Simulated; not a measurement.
**Molecular dynamics of BFH3N**

Input:

```yaml
crystal:
  periodic: [false, false, false]
  atoms:
    - { symbol: B, position_ang: [-0.069808, -0.016427, -0.034542] }
    - { symbol: H, position_ang: [-0.004182, -0.450576, 1.080737] }
    - { symbol: F, position_ang: [1.038279, 0.46308, -0.613291] }
    - { symbol: "N", position_ang: [-1.274593, -0.002113, -0.736584] }
    - { symbol: H, position_ang: [-2.134128, -0.351171, -0.345221] }
    - { symbol: H, position_ang: [-1.357367, 0.357208, -1.676099] }
basis:
  gaussian: { orbitals: "6-31G*" }
hamiltonian:
  xc: pbe0
  dispersion: d4
md:
  timestep: 1.0
  n_steps: 250
  ensemble: nve
  temperature: 1000.0
  initial_velocities: maxwell_boltzmann
  seed: 387873
```

Run as:

```bash
$ dft run input.yaml --threads 1 --pin off --max-ram 2048MiB --backend cpu --events-out ev --progress --plain --runs-dir out
```

It starts from a relaxed structure.

Output, in part (step lines, the closing report, with atoms numbered from 0):

```
md step     0: t =     0.00 fs  T =  1000.0 K  F+E_penalty+E_count = -4929.21627491 eV  E_kin = 0.517040 eV  conserved = -4928.69923491 eV  (21 SCF iters)
[... lines left out ...]
Total energy: -4929.06685632 eV, -181.1398659283 hartree
Atom 0 at    -0.085680    -0.014474     0.017914 Å, force     1.303889     0.206315    -0.639236 eV/Å
Atom 1 at    -0.003490    -0.434357     1.098982 Å, force     0.082850    -0.278657     0.851170 eV/Å
Atom 2 at     0.990211     0.454052    -0.637622 Å, force     0.601491     0.140383     0.444876 eV/Å
Atom 3 at    -1.211286    -0.006246    -0.741841 Å, force    -1.960126     0.552137    -1.453622 eV/Å
Atom 4 at    -2.127925    -0.304227    -0.418538 Å, force     0.319460     0.227523    -0.315438 eV/Å
Atom 5 at    -1.167775     0.500694    -1.651949 Å, force    -0.347564    -0.847701     1.112250 eV/Å
Dipole moment:    -0.483809     0.001383    -0.095950 e Å
```

The steps, from the saved trajectory:

```json
{"time (fs)": "0.0", "T (K)": "1000", "potential energy less start (eV)": "0.000", "conserved less start (meV/atom)": "0.00"}
{"time (fs)": "8.0", "T (K)": "505", "potential energy less start (eV)": "0.269", "conserved less start (meV/atom)": "2.14"}
{"time (fs)": "16.0", "T (K)": "196", "potential energy less start (eV)": "0.444", "conserved less start (meV/atom)": "4.69"}
{"time (fs)": "24.0", "T (K)": "469", "potential energy less start (eV)": "0.293", "conserved less start (meV/atom)": "3.06"}
{"time (fs)": "32.0", "T (K)": "733", "potential energy less start (eV)": "0.147", "conserved less start (meV/atom)": "1.47"}
{"time (fs)": "40.0", "T (K)": "569", "potential energy less start (eV)": "0.233", "conserved less start (meV/atom)": "1.76"}
{"time (fs)": "48.0", "T (K)": "327", "potential energy less start (eV)": "0.370", "conserved less start (meV/atom)": "3.73"}
{"time (fs)": "56.0", "T (K)": "554", "potential energy less start (eV)": "0.251", "conserved less start (meV/atom)": "3.34"}
{"time (fs)": "64.0", "T (K)": "469", "potential energy less start (eV)": "0.286", "conserved less start (meV/atom)": "1.90"}
{"time (fs)": "72.0", "T (K)": "584", "potential energy less start (eV)": "0.230", "conserved less start (meV/atom)": "2.54"}
{"time (fs)": "80.0", "T (K)": "459", "potential energy less start (eV)": "0.302", "conserved less start (meV/atom)": "3.65"}
{"time (fs)": "88.0", "T (K)": "433", "potential energy less start (eV)": "0.313", "conserved less start (meV/atom)": "3.34"}
{"time (fs)": "96.0", "T (K)": "482", "potential energy less start (eV)": "0.283", "conserved less start (meV/atom)": "2.49"}
{"time (fs)": "104.0", "T (K)": "553", "potential energy less start (eV)": "0.240", "conserved less start (meV/atom)": "1.60"}
{"time (fs)": "112.0", "T (K)": "701", "potential energy less start (eV)": "0.166", "conserved less start (meV/atom)": "1.87"}
{"time (fs)": "120.0", "T (K)": "386", "potential energy less start (eV)": "0.343", "conserved less start (meV/atom)": "4.33"}
{"time (fs)": "128.0", "T (K)": "519", "potential energy less start (eV)": "0.259", "conserved less start (meV/atom)": "1.67"}
{"time (fs)": "136.0", "T (K)": "554", "potential energy less start (eV)": "0.241", "conserved less start (meV/atom)": "1.75"}
{"time (fs)": "144.0", "T (K)": "487", "potential energy less start (eV)": "0.284", "conserved less start (meV/atom)": "3.14"}
{"time (fs)": "152.0", "T (K)": "435", "potential energy less start (eV)": "0.317", "conserved less start (meV/atom)": "4.05"}
{"time (fs)": "160.0", "T (K)": "343", "potential energy less start (eV)": "0.367", "conserved less start (meV/atom)": "4.47"}
{"time (fs)": "168.0", "T (K)": "569", "potential energy less start (eV)": "0.235", "conserved less start (meV/atom)": "2.02"}
{"time (fs)": "176.0", "T (K)": "563", "potential energy less start (eV)": "0.231", "conserved less start (meV/atom)": "0.86"}
{"time (fs)": "184.0", "T (K)": "500", "potential energy less start (eV)": "0.282", "conserved less start (meV/atom)": "4.00"}
{"time (fs)": "192.0", "T (K)": "445", "potential energy less start (eV)": "0.308", "conserved less start (meV/atom)": "3.59"}
{"time (fs)": "200.0", "T (K)": "644", "potential energy less start (eV)": "0.188", "conserved less start (meV/atom)": "0.58"}
{"time (fs)": "208.0", "T (K)": "637", "potential energy less start (eV)": "0.199", "conserved less start (meV/atom)": "1.94"}
{"time (fs)": "216.0", "T (K)": "278", "potential energy less start (eV)": "0.399", "conserved less start (meV/atom)": "4.29"}
{"time (fs)": "224.0", "T (K)": "414", "potential energy less start (eV)": "0.325", "conserved less start (meV/atom)": "3.73"}
{"time (fs)": "232.0", "T (K)": "643", "potential energy less start (eV)": "0.195", "conserved less start (meV/atom)": "1.81"}
{"time (fs)": "240.0", "T (K)": "692", "potential energy less start (eV)": "0.169", "conserved less start (meV/atom)": "1.60"}
{"time (fs)": "248.0", "T (K)": "208", "potential energy less start (eV)": "0.439", "conserved less start (meV/atom)": "4.90"}
```

All steps were run. The conserved energy wandered by up to 5.4 meV per atom (net 0.9 meV per atom), which is poor conservation. The temperature averaged 0.50 of the 1000 K drawn at the start: a run that starts near a minimum puts about half its kinetic energy into the potential. A run of 0.25 ps of so small a system gives no equilibrium averages.

The same pairs are bonded in the first frame and the last. Pairs count as bonded within 1.25 times the sum of covalent radii (0.12 Å more for H–H).

Last frame:

```xyz
6
Properties=species:S:1:pos:R:3
B -0.086 -0.015 0.018
H -0.004 -0.434 1.099
F 0.990 0.454 -0.638
N -1.211 -0.006 -0.742
H -2.128 -0.304 -0.418
H -1.168 0.501 -1.652
```

Time of the run: 3.3 min on 1 thread of Intel(R) Xeon(R) Platinum 8488C (Sapphire Rapids) (shared host), peak memory 0.11 GiB.
